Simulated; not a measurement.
# N₂ (triplet): trial inputs and their diagnosis at distance N1–N2 = 1.120 Å

3 inputs are run for N₂ (triplet) as typed; the log has to tell whether the result can be used and what must change.

Method: the settings change from run to run; program: unnamed code, Gaussian basis.

36 further runs of the same task are left out: 4 for a known fault of the program, 23 that didn't finish, 9 set aside as unsound or not needed. Runs told in other sessions of the task aren't counted.

### 1 The system

The geometry derives from a PBE0/def2-TZVP stationary point (not a proven minimum). One bond is set to the value named and the two fragments are kept rigid.

2 atoms, charge 0, spin multiplicity 3.

Atoms are counted from 1 here; the program's logs count them from 0.

Bond lengths: N1–N2 1.120 Å.

### 2 Attempt 1

Input file in.yaml:

```yaml
crystal:
  periodic: [false, false, false]
  atoms:
    - {symbol: N, position_ang: [0.000000, 0.000000, 0.000000]}
    - {symbol: N, position_ang: [0.000000, 0.000000, 1.120000]}
basis:
  gaussian: {orbitals: 6-31G}
magnetization: {spin_polarized: false, initial_magnetization: 3}
correlation: {method: fic_mrcisd_q_relaxed, electrons: outside_noble_gas, active_space: {window: {electrons: 4, orbitals: 7}}}
```

On the command line:

```
$ dft run in.yaml --threads 1 --pin off --events-out ev --progress --plain --max-ram 2393MiB
```

Output:

```text
Error: a molecule whose nuclei and cores have a total charge of 14 cannot have a net charge of 0 together with 3 unpaired electrons
```

Run time: 0.03 s. Hardware: 1 thread of Arm Neoverse V1, shared host.

What is wrong: The run was refused. The number of unpaired electrons doesn't fit the electron count. To mend it, make charge and initial_magnetization agree.

### 3 Attempt 2

Input file in.yaml:

```yaml
crystal:
  periodic: [false, false, false]
  atoms:
    - {symbol: N, position_ang: [0.000000, 0.000000, 0.000000]}
    - {symbol: N, position_ang: [0.000000, 0.000000, 1.120000]}
basis:
  gaussian: {orbitals: STO-3G, fitting: {mean_field: def2-universal-jkfit}}
magnetization: {spin_polarized: false, initial_magnetization: 2}
correlation: {method: sc_nevpt2, electrons: all}
output: {forces: true}
```

Same command.

Output:

```text
Error: this correlation method needs an active space: name one as the reference
```

Run time: 0.03 s. Hardware: 1 thread of Arm Neoverse V1, shared host.

What is wrong: The run was refused. This method needs an active space and has none. Fix: add an active_space block.

### 4 Attempt 3

Input file in.yaml:

```yaml
crystal:
  periodic: [false, false, false]
  atoms:
    - {symbol: N, position_ang: [0.000000, 0.000000, 0.000000]}
    - {symbol: N, position_ang: [0.000000, 0.000000, 1.120000]}
basis:
  gaussian: {orbitals: pcseg-2}
magnetization: {spin_polarized: false, initial_magnetization: 2}
correlation: {method: sc_nevpt2, electrons: valence, active_space: {window: {electrons: 4, orbitals: 4}, states: [{multiplicity: 3, weights: [1, 1]}], root: 5}}
```

The command is unchanged.

Output:

```text
Error: the active space averages no state 5, counted from zero
```

Wall time 0.03 s (1 thread of Arm Neoverse V1, shared host).

**Diagnosis.** The run was refused. The root asked for lies beyond the states averaged. Fix: average more states or name a lower root.

### 5 How the runs ended

```tsv
attempt	level	ended	cause	time
1	MRCISD+Q(relaxed)(4,7)/6-31G	refused	the number of unpaired electrons doesn't fit the electron count	0.03 s
2	'sc_nevpt2'/STO-3G	refused	this method needs an active space and has none	0.03 s
3	NEVPT2(4,4)/pcseg-2	refused	the root asked for lies beyond the states averaged	0.03 s
```

3 refused.
